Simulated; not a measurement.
# AlNH3 (SMILES [NH2][AlH]): UCCSD/cc-pVTZ

What is the energy change on altering one bond length of AlNH3 at UCCSD/cc-pVTZ? 

Program for the calculation: unnamed code.

41 further runs of the same task are left out: 41 set aside as unsound or not needed.

**1. Starting point**

The species is AlNH3 (5 atoms), meant as a doublet with charge 0. As SMILES, `[NH2][AlH]`. Geometry: relaxed at PBE0-D4/def2-TZVP. This is one conformer, not always the lowest.

Bond lengths: N1–Al2 1.774 Å, N1–H3 1.007 Å, N1–H4 1.009 Å, Al2–H5 1.604 Å. Angles: N1–Al2–H5 115.7°, Al2–N1–H3 125.4°, Al2–N1–H4 124.3°, H3–N1–H4 110.2°.

**2. A single-point energy at UCCSD/cc-pVTZ**

Input file job.yaml:

```yaml
basis:
  gaussian: {orbitals: cc-pVTZ}
crystal:
  periodic: [false, false, false]
  atoms:
    - {symbol: N, position_ang: [-0.116600, -0.660800, 0.175100]}
    - {symbol: Al, position_ang: [0.836600, 0.833900, 0.120800]}
    - {symbol: H, position_ang: [0.148500, -1.505300, 0.655500]}
    - {symbol: H, position_ang: [-1.010300, -0.782800, -0.277400]}
    - {symbol: H, position_ang: [0.191800, 2.041400, -0.715400]}
magnetization: {spin_polarized: true, initial_magnetization: 1}
correlation: {method: ccsd, frozen_orbitals: {Al: 5, H: 0, "N": 1}}
accuracy: high
scf: {omitted_lower_state_checks: [cluster_reference, increment]}
```

Launch:

```sh
$ dft run job.yaml --threads 1 --pin off --max-ram 3480MiB --events-out events.jsonl --progress --plain --runs-dir runs
```

What it wrote:

```text
Warning: RAYON_NUM_THREADS=1 ignored (pool sized by the plan → 1); use --threads N
Functional definition: HF
  name "HF"
  exchange = exact_x
  correlation = 0
these checks for a lower state are left out or cut short: cluster_reference, increment
1796 factors; integrals over basis functions are off by at most 2.9e-9 eV
mean field evaluation 1: about -8109.3847 eV, gradient 2.7e1 eV
mean field evaluation 2: about -8109.3906 eV, gradient 2.7e1 eV
mean field evaluation 4: about -8112.7930 eV, gradient 2.3e0 eV
mean field evaluation 8: about -8112.9028 eV, gradient 1.7e-1 eV
mean field -8112.90377358 eV, -298.1437145554 hartree, gradient 3.5e-8 eV, S^2 0.754964; 0 other end points of the search recorded, 0 dependent functions left out
6 core orbitals not correlated: weight in the atoms' cores, before any rotation towards them, 1.000 or more for the frozen orbitals, at most 0.000 for the correlated occupied ones
reference -8112.90377358 eV, -298.1437145554 hartree; 6, 5 occupied and 94, 95 virtual orbitals, 1796 factors
second order -7.65253599 eV of doubles, -0.00000000 eV of singles
cycle   1  -7.90287676 eV  change   -2.5e-1 eV  update   6.3e-2
cycle   2  -8.12228669 eV  change   -2.2e-1 eV  update   2.3e-2
cycle   3  -8.17196575 eV  change   -5.0e-2 eV  update   1.2e-2
cycle   4  -8.16702099 eV  change    4.9e-3 eV  update   4.4e-3
cycle   5  -8.16721763 eV  change   -2.0e-4 eV  update   2.1e-3
cycle   6  -8.16732332 eV  change   -1.1e-4 eV  update   7.1e-4
cycle   7  -8.16724277 eV  change    8.1e-5 eV  update   2.6e-4
cycle   8  -8.16732518 eV  change   -8.2e-5 eV  update   1.1e-4
cycle   9  -8.16732667 eV  change   -1.5e-6 eV  update   4.5e-5
cycle  10  -8.16732076 eV  change    5.9e-6 eV  update   1.7e-5
cycle  11  -8.16732903 eV  change   -8.3e-6 eV  update   5.8e-6
cycle  12  -8.16732737 eV  change    1.7e-6 eV  update   2.0e-6
cycle  13  -8.16732844 eV  change   -1.1e-6 eV  update   8.3e-7
cycle  14  -8.16732846 eV  change   -2.4e-8 eV  update   3.2e-7
cycle  15  -8.16732834 eV  change    1.2e-7 eV  update   1.3e-7
cycle  16  -8.16732836 eV  change   -1.7e-8 eV  update   5.8e-8
cycle  17  -8.16732837 eV  change   -1.1e-8 eV  update   2.9e-8
cycle  18  -8.16732837 eV  change   4.6e-11 eV  update   1.8e-8
cycle  19  -8.16732849 eV  change   -1.2e-7 eV  update   8.6e-8
cycle  20  -8.16732853 eV  change   -4.1e-8 eV  update   2.3e-8
cycle  21  -8.16732853 eV  change   -6.9e-9 eV  update   7.1e-9
cycle  22  -8.16732854 eV  change   -2.3e-9 eV  update   3.1e-9
cycle  23  -8.16732854 eV  change  -2.6e-10 eV  update   1.4e-9
Total energy: -8121.07110212 eV, -298.4438583431 hartree
Checks for a lower state left out: cluster_reference, increment
```

It took 24 s on 1 thread of Intel Xeon 6975P-C (Granite Rapids), shared host; peak memory 1.6 GiB.

**3. The distorted shape at the same level**

Input file run.yaml:

```yaml
crystal:
  periodic: [false, false, false]
  atoms:
    - symbol: N
      position_ang: [0.399227, -1.626775, 0.844043]
    - symbol: Al
      position_ang: [1.352427, -0.132075, 0.789743]
    - symbol: H
      position_ang: [0.664327, -2.471275, 1.324443]
    - symbol: H
      position_ang: [-0.494473, -1.748775, 0.391543]
    - symbol: H
      position_ang: [0.191800, 2.041400, -0.715400]
basis:
  gaussian:
    orbitals: cc-pVTZ
magnetization:
  spin_polarized: true
  initial_magnetization: 1
correlation:
  method: ccsd
  frozen_orbitals: {Al: 5, H: 0, "N": 1}
accuracy: high
scf:
  omitted_lower_state_checks: [cluster_reference, increment]
```

Launch:

```sh
$ dft run run.yaml --threads 1 --pin off --max-ram 3480MiB --events-out events.jsonl --progress --plain --runs-dir runs
```

What it wrote:

```text
Warning: RAYON_NUM_THREADS=1 ignored (pool sized by the plan → 1); use --threads N
Functional definition: HF
  name "HF"
  exchange = exact_x
  correlation = 0
these checks for a lower state are left out or cut short: cluster_reference, increment
1750 factors; integrals over basis functions are off by at most 3.0e-9 eV
mean field evaluation 1: about -8107.2443 eV, gradient 2.7e1 eV
mean field evaluation 2: about -8107.2491 eV, gradient 2.7e1 eV
mean field evaluation 4: about -8110.8483 eV, gradient 2.9e0 eV
mean field evaluation 8: about -8111.1483 eV, gradient 2.7e-1 eV
mean field evaluation 16: about -8111.1560 eV, gradient 2.3e-8 eV
mean field -8111.15604621 eV, -298.0794867591 hartree, gradient 2.3e-8 eV, S^2 0.959225; 2 other end points of the search recorded, 0 dependent functions left out
6 core orbitals not correlated: weight in the atoms' cores, before any rotation towards them, 1.000 or more for the frozen orbitals, at most 0.000 for the correlated occupied ones
reference -8111.15604621 eV, -298.0794867591 hartree; 6, 5 occupied and 94, 95 virtual orbitals, 1750 factors
second order -7.40332594 eV of doubles, -0.00000000 eV of singles
cycle   1  -7.62812127 eV  change   -2.2e-1 eV  update   7.9e-2
cycle   2  -7.89652638 eV  change   -2.7e-1 eV  update   4.4e-2
cycle   3  -8.00974134 eV  change   -1.1e-1 eV  update   3.1e-2
cycle   4  -8.02111157 eV  change   -1.1e-2 eV  update   1.8e-2
cycle   5  -8.04139359 eV  change   -2.0e-2 eV  update   8.4e-3
cycle   6  -8.04798116 eV  change   -6.6e-3 eV  update   3.7e-3
cycle   7  -8.04835815 eV  change   -3.8e-4 eV  update   2.0e-3
cycle   8  -8.04974817 eV  change   -1.4e-3 eV  update   1.5e-3
cycle   9  -8.05054392 eV  change   -8.0e-4 eV  update   1.0e-3
cycle  10  -8.05079575 eV  change   -2.5e-4 eV  update   6.3e-4
cycle  11  -8.05115350 eV  change   -3.6e-4 eV  update   3.2e-4
cycle  12  -8.05111245 eV  change    4.1e-5 eV  update   1.4e-4
cycle  13  -8.05114456 eV  change   -3.2e-5 eV  update   5.1e-5
cycle  14  -8.05110267 eV  change    4.2e-5 eV  update   2.0e-5
cycle  15  -8.05108812 eV  change    1.5e-5 eV  update   7.7e-6
cycle  16  -8.05108506 eV  change    3.1e-6 eV  update   3.1e-6
cycle  17  -8.05108454 eV  change    5.2e-7 eV  update   1.5e-6
cycle  18  -8.05108542 eV  change   -8.8e-7 eV  update   5.7e-7
cycle  19  -8.05108562 eV  change   -2.0e-7 eV  update   2.6e-7
cycle  20  -8.05108552 eV  change    9.9e-8 eV  update   1.5e-7
cycle  21  -8.05108543 eV  change    8.7e-8 eV  update   1.1e-7
cycle  22  -8.05108540 eV  change    2.7e-8 eV  update   9.6e-8
cycle  23  -8.05108535 eV  change    5.5e-8 eV  update   7.7e-8
cycle  24  -8.05108534 eV  change    1.0e-8 eV  update   6.0e-8
cycle  25  -8.05108530 eV  change    4.3e-8 eV  update   4.7e-8
cycle  26  -8.05108527 eV  change    2.6e-8 eV  update   3.7e-8
cycle  27  -8.05108530 eV  change   -3.0e-8 eV  update   9.9e-8
cycle  28  -8.05108529 eV  change    7.8e-9 eV  update   3.7e-8
cycle  29  -8.05108528 eV  change    7.9e-9 eV  update   1.6e-8
cycle  30  -8.05108529 eV  change   -3.1e-9 eV  update   7.8e-9
cycle  31  -8.05108529 eV  change  -6.4e-10 eV  update   3.0e-9
cycle  32  -8.05108529 eV  change  -7.2e-10 eV  update   1.8e-9
cycle  33  -8.05108529 eV  change   1.7e-10 eV  update  9.5e-10
Total energy: -8119.20713150 eV, -298.3753586862 hartree
Checks for a lower state left out: cluster_reference, increment
```

Run time: 30 s. Hardware: 1 thread of Intel Xeon 6975P-C (Granite Rapids), shared host; peak memory 1.5 GiB.

**4. Outcome**

At UCCSD/cc-pVTZ, 6 core orbitals frozen:

```
                                                          quantity          value
                                         first shape: total energy  -298.44386 Eh
          first shape: correlation energy (6 core orbitals frozen)     -300.1 mEh
                    first shape: ⟨S²⟩ of the reference determinant          0.755
                                        first shape: T1 diagnostic          0.015
                                     distorted shape: total energy  -298.37536 Eh
      distorted shape: correlation energy (6 core orbitals frozen)     -295.9 mEh
                distorted shape: ⟨S²⟩ of the reference determinant          0.959
                                    distorted shape: T1 diagnostic          0.041
energy change with the Al2–H5 bond stretched from 1.604 to 2.887 Å       1.864 eV
```

In words: With the Al2–H5 bond stretched from 1.604 to 2.887 Å the energy rises by 1.86 eV (180 kJ/mol). The first shape isn't relaxed at this level, so the change isn't measured from a minimum. ⟨S²⟩ (distorted shape) is 0.96 where a pure doublet has 0.75: the reference is spin-contaminated.
